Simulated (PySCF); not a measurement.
# triplet SiH3Cl at 6 levels

Wanted: a comparison of 6 runs (UHF/3-21G, U-r2SCAN/aug-cc-pVDZ, U-wB97M-V/aug-cc-pVDZ, UB3LYP/aug-cc-pVDZ, UCAM-B3LYP/aug-cc-pVDZ, UTPSS/aug-cc-pVDZ) of triplet SiH3Cl. Input form: a Python script.

The calculation is run with PySCF 2.14.0.

6 further runs of the same task are left out: 1 that didn't finish, 5 set aside as unsound or not needed. Runs told in other sessions of the task aren't counted.

## 1. The system as given

The species is SiH3Cl (5 atoms), meant as a triplet with charge 0. As SMILES of the parent species, `[SiH3]Cl`. The coordinates come from a PBE0-D4/def2-TZVP relaxation. That shape belongs to the parent species and isn't relaxed for this state.

Bond lengths: Si1–Cl2 2.054 Å, Si1–H3 1.481 Å, Si1–H4 1.481 Å, Si1–H5 1.481 Å. Angles: Cl2–Si1–H3 108.5°, Cl2–Si1–H4 108.5°, Cl2–Si1–H5 108.5°, H3–Si1–H4 110.4°, H3–Si1–H5 110.4°, H4–Si1–H5 110.4°.

## 2. A single-point energy at UHF/3-21G (run 1)

Input file calc.py:

```python
from pyscf import gto, scf

molecule = gto.Mole()
molecule.atom = [
    ('Si', (-0.112000, 0.018600, -0.030900)),
    ('Cl', (1.838300, -0.513500, 0.329900)),
    ('H', (-0.950900, -0.488300, 1.079100)),
    ('H', (-0.534700, -0.585700, -1.314900)),
    ('H', (-0.190800, 1.495400, -0.104700)),
]
molecule.basis = '3-21g'
molecule.charge = 0
molecule.spin = 2
molecule.max_memory = 1860
molecule.verbose = 3
molecule.build()

hf = scf.UHF(molecule)
hf.conv_tol = 1e-10
hf.kernel()
if not hf.converged:
    hf = hf.newton().run(hf.mo_coeff, hf.mo_occ)

e_final = hf.e_tot
print(f'total energy: {e_final:.8f} hartree')
```

On the command line:

```bash
$ OMP_NUM_THREADS=1 python calc.py
```

The log of the run:

```text
WARN: HOMO 0.0710411422008224 >= LUMO -0.370282835622707

WARN: HOMO -0.166261153303854 >= LUMO -0.213083043566183

WARN: HOMO -0.15491826350907 >= LUMO -0.19423472768157

WARN: HOMO -0.150294617767927 >= LUMO -0.169014013937559

WARN: HOMO -0.152083362851481 >= LUMO -0.161211377677103

converged SCF energy = -746.180341112714  <S^2> = 2.0073298  2S+1 = 3.0048826
total energy: -746.18034111 hartree
```

Wall time 0.58 s (1 thread of Arm Neoverse V2, shared host); peak memory 0.1 GiB.

## 3. A single-point energy at U-r2SCAN/aug-cc-pVDZ (run 2)

Input file calc.py:

```python
from pyscf import gto, dft

mol = gto.M(
    atom='''
Si    -0.211649     0.035149    -0.058393
Cl     3.473884    -0.970374     0.623421
H     -1.796941    -0.922753     2.039203
H     -1.010437    -1.106813    -2.484801
H     -0.360560     2.825896    -0.197854
''',
    unit='bohr',
    verbose=3,
    basis='aug-cc-pvdz',
    spin=2,
    max_memory=1860,
)

ks = dft.UKS(mol, xc='r2scan')
ks.grids.level = 5
ks.conv_tol = 1e-10
ks.kernel()
if not ks.converged:
    ks = ks.newton().run(ks.mo_coeff, ks.mo_occ)

etot = ks.e_tot
print(f'total energy: {etot:.8f} hartree')
```

On the command line:

```bash
$ OMP_NUM_THREADS=1 python calc.py
```

The log of the run:

```text
WARN: HOMO -0.0510407623054561 >= LUMO -0.339045076148408

WARN: HOMO -0.0742309832979196 >= LUMO -0.304857504828985

WARN: HOMO -0.0751439472326281 >= LUMO -0.307362651363216

WARN: HOMO -0.0751997098829507 >= LUMO -0.312216874536999

WARN: HOMO -0.0772653406805341 >= LUMO -0.312416943782414

WARN: HOMO -0.077155144069132 >= LUMO -0.312631968986045

WARN: HOMO -0.0768992448011399 >= LUMO -0.312433995341296

WARN: HOMO -0.0764883498326543 >= LUMO -0.311794954695529

WARN: HOMO -0.0768854267707235 >= LUMO -0.311981771712235

WARN: HOMO -0.0767615041157192 >= LUMO -0.311791538939111

WARN: HOMO -0.0768106152687511 >= LUMO -0.311829573164421

WARN: HOMO -0.0768090713145484 >= LUMO -0.311829154200459

WARN: HOMO -0.0768076146240855 >= LUMO -0.311825785925405

WARN: HOMO -0.0768102368268928 >= LUMO -0.31182642864191

WARN: HOMO -0.0768085347665335 >= LUMO -0.311823935615417

WARN: HOMO -0.0768067351923225 >= LUMO -0.311822607367311

WARN: HOMO -0.0768085927514877 >= LUMO -0.311823962853563

WARN: HOMO -0.076808528116957 >= LUMO -0.311825111357511

WARN: HOMO -0.0768085255767601 >= LUMO -0.311825004451864

WARN: HOMO -0.0768083593129405 >= LUMO -0.311824855643146

converged SCF energy = -751.222310661082  <S^2> = 2.005454  2S+1 = 3.0036338
total energy: -751.22231066 hartree
```

It took 55 s on 1 thread of Arm Neoverse V2, shared host; peak memory 0.46 GiB.

Run 3 isn't shown in full; the table further down has it.

## 4. The energy at UB3LYP/aug-cc-pVDZ (run 4)

Input file mol.xyz:

```xyz
5
ClH3Si
Si    -0.112000     0.018600    -0.030900
Cl     1.838300    -0.513500     0.329900
H     -0.950900    -0.488300     1.079100
H     -0.534700    -0.585700    -1.314900
H     -0.190800     1.495400    -0.104700
```

Input file input.py:

```python
from pyscf import gto, dft

system = gto.Mole()
system.atom = 'mol.xyz'
system.spin = 2
system.max_memory = 1860
system.basis = 'aug-cc-pvdz'
system.verbose = 3
system.build()

mf = dft.UKS(system, xc='b3lyp')
mf.conv_tol = 1e-10
mf.grids.level = 5
mf.kernel()
if not mf.converged:
    mf = mf.newton().run(mf.mo_coeff, mf.mo_occ)

e_tot = mf.e_tot
print(f'total energy: {e_tot:.8f} hartree')
```

On the command line:

```bash
$ OMP_NUM_THREADS=1 python input.py
```

The log of the run:

```text
WARN: HOMO -0.0459679317875921 >= LUMO -0.34615502893026

WARN: HOMO -0.105129196461111 >= LUMO -0.304661723045463

WARN: HOMO -0.0954053878236851 >= LUMO -0.308209603723546

WARN: HOMO -0.0914355047582216 >= LUMO -0.295812946997574

WARN: HOMO -0.0926873523961951 >= LUMO -0.296724650168523

WARN: HOMO -0.0924291545973177 >= LUMO -0.296303451645481

WARN: HOMO -0.0923612530329878 >= LUMO -0.296270397019659

WARN: HOMO -0.0924025633682009 >= LUMO -0.296324005959429

WARN: HOMO -0.0923883783337889 >= LUMO -0.296339641178015

WARN: HOMO -0.0923958661412621 >= LUMO -0.296351270489377

WARN: HOMO -0.0923968573644838 >= LUMO -0.296351918658732

WARN: HOMO -0.09239579082882 >= LUMO -0.29634984911494

WARN: HOMO -0.0923967876401206 >= LUMO -0.296350087520064

WARN: HOMO -0.092394313378743 >= LUMO -0.296341083583805

WARN: HOMO -0.0923953829129589 >= LUMO -0.296338132375309

WARN: HOMO -0.0923954775354443 >= LUMO -0.296335401443891

WARN: HOMO -0.0923952364902667 >= LUMO -0.296342963733425

WARN: HOMO -0.0923957061767609 >= LUMO -0.296341491834086

WARN: HOMO -0.092395435604443 >= LUMO -0.296344618557804

WARN: HOMO -0.0923954121058435 >= LUMO -0.296346768024005

WARN: HOMO -0.0923953609942139 >= LUMO -0.296345989664644

converged SCF energy = -751.31777706076  <S^2> = 2.0047617  2S+1 = 3.0031728
total energy: -751.31777706 hartree
```

Run time: 27 s. Hardware: 1 thread of Arm Neoverse V2, shared host; peak memory 0.41 GiB.

Run 5 isn't shown in full; the table further down has it.

## 5. The energy at UTPSS/aug-cc-pVDZ (run 6)

Input file run.py:

```python
from pyscf import gto, dft

mol = gto.Mole()
mol.atom = '''
Si    -0.112000     0.018600    -0.030900
Cl     1.838300    -0.513500     0.329900
H     -0.950900    -0.488300     1.079100
H     -0.534700    -0.585700    -1.314900
H     -0.190800     1.495400    -0.104700
'''
mol.max_memory = 1860
mol.verbose = 3
mol.basis = 'aug-cc-pvdz'
mol.spin = 2
mol.build()

mf = dft.UKS(mol, xc='tpss')
mf.grids.level = 5
mf.conv_tol = 1e-10
mf.kernel()
if not mf.converged:
    mf = mf.newton().run(mf.mo_coeff, mf.mo_occ)

e_final = mf.e_tot
print('Final energy', e_final)
```

On the command line:

```bash
$ OMP_NUM_THREADS=1 python run.py
```

The log of the run:

```text
WARN: HOMO -0.0572048193133616 >= LUMO -0.334386248363741

WARN: HOMO -0.072558171500853 >= LUMO -0.305798016397743

WARN: HOMO -0.071701300603374 >= LUMO -0.307394652052551

WARN: HOMO -0.0704745323719354 >= LUMO -0.312229485278207

WARN: HOMO -0.0717709216311677 >= LUMO -0.311549617499329

WARN: HOMO -0.0721539426304592 >= LUMO -0.311905387521569

WARN: HOMO -0.0722336139014774 >= LUMO -0.313497232759081

WARN: HOMO -0.0719068260488971 >= LUMO -0.313173434251261

WARN: HOMO -0.0719984906122617 >= LUMO -0.31318253295958

WARN: HOMO -0.0722080938106067 >= LUMO -0.313207999829413

WARN: HOMO -0.071973236992934 >= LUMO -0.312906745128606

WARN: HOMO -0.0720973420421869 >= LUMO -0.313010261246996

WARN: HOMO -0.0720471955563595 >= LUMO -0.312972335664233

WARN: HOMO -0.0720535397714546 >= LUMO -0.312961984874576

WARN: HOMO -0.0720656351268953 >= LUMO -0.312995533959001

WARN: HOMO -0.0720490423440476 >= LUMO -0.312968860028874

WARN: HOMO -0.0720657458399807 >= LUMO -0.313003733787955

WARN: HOMO -0.0720663495595648 >= LUMO -0.312984792898573

WARN: HOMO -0.0720567979231896 >= LUMO -0.312974039527214

WARN: HOMO -0.0720616855777365 >= LUMO -0.312978578139944

WARN: HOMO -0.0720609156441081 >= LUMO -0.312977013212334

WARN: HOMO -0.0720609728476767 >= LUMO -0.312976861982639

WARN: HOMO -0.0720607903588162 >= LUMO -0.312976760638837

converged SCF energy = -751.335884565886  <S^2> = 2.0033551  2S+1 = 3.0022359
Final energy -751.3358845658861
```

It took 64 s on 1 thread of Arm Neoverse V2, shared host; peak memory 0.46 GiB.

## 6. The series

| run | level | integration grid | nlc grid | energy (Eh) | dipole moment (D) | HOMO energy (eV) | ⟨S²⟩ | wall time |
| --- | --- | --- | --- | --- | --- | --- | --- | --- |
| 1 | UHF/3-21G | – | – | -746.180341 | 2.95 | -4.17 | 2.007 | 0.58 s |
| 2 | U-r2SCAN/aug-cc-pVDZ | 5 | – | -751.222311 | 1.24 | -2.09 | 2.005 | 55 s |
| 3 | U-wB97M-V/aug-cc-pVDZ | 5 | 1 | -751.210278 | 1.40 | -4.18 | 2.007 | 2.2 min |
| 4 | UB3LYP/aug-cc-pVDZ | 5 | – | -751.317777 | 0.98 | -2.51 | 2.005 | 27 s |
| 5 | UCAM-B3LYP/aug-cc-pVDZ | 5 | – | -751.284021 | 1.28 | -3.52 | 2.008 | 49 s |
| 6 | UTPSS/aug-cc-pVDZ | 5 | – | -751.335885 | 1.12 | -1.96 | 2.003 | 64 s |

## 7. Results

| quantity | value |
| --- | --- |
| run 6: total energy | -751.33588 Eh |
| run 6: dipole moment | 1.12 D |
| run 6: HOMO energy (highest over α and β) | -1.96 eV |
| run 6: ⟨S²⟩ | 2.003 |

**Reading.** The dipole moment (its size) runs from 0.98 D (UB3LYP/aug-cc-pVDZ) to 2.95 D (UHF/3-21G). The two ends differ in method and basis. Totals of different functionals can't be ranked against each other. All runs together took 5.4 min, the longest 2.2 min.
